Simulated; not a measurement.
C2H4O2, SMILES CC(=O)O.

Geometry optimised at PBE0-D3(BJ)/def2-SVP. One conformer was computed; it need not be the lowest.

Two levels are set side by side: PBE/def2-SVPD and PBE0/def2-SVPD. Energy differences of separate SCF runs at the same geometry; the states with an electron removed or added have multiplicity 2 and 2. Differences are taken from unrounded values.

```tsv
quantity	PBE0	PBE	PBE minus PBE0
vertical ionisation energy (eV)	10.76	10.63	-0.13
vertical singlet–triplet gap (eV)	5.34	5.41	0.07
```

Here PBE gives about what the other level gives.
